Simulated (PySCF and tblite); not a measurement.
The numbers below are computed, except where a source is named.
System: C₅H₈O, numbered as in [CH2:1]=[C:2]1[CH2:3][CH2:4][O:5][CH2:6]1.

Geometries: GFN2-xTB; energies: PBE0/pcSseg-1 + D3(BJ), IEF-PCM tetrahydrofuran; zero-point and thermal terms from GFN2-xTB harmonic modes (soft modes blended into free rotors). Rate constants are transition-state-theory values, counting equivalent paths, without tunnelling. Run with tblite and PySCF.

**Question.** How high is the barrier to the inversion of the 5-membered ring (2–3–4–5–6), through which structure does it pass, and what rate follows at 298 K?

**Answer.** The electronic barrier is 2.3 kcal/mol and ΔG‡(298 K) 2.1 kcal/mol, over a C1 saddle (envelope) with an imaginary mode of 150i cm⁻¹ (GFN2-xTB). With 2 equivalent paths, k is 3.3×10¹¹ s⁻¹, a mean lifetime of the start of 3 ps against this motion.

Time and hardware: the run behind this (14 atoms in its input) needed 30 s on one thread of Arm Neoverse V1, with a peak memory of 0.81 GiB. The host was shared with other jobs.
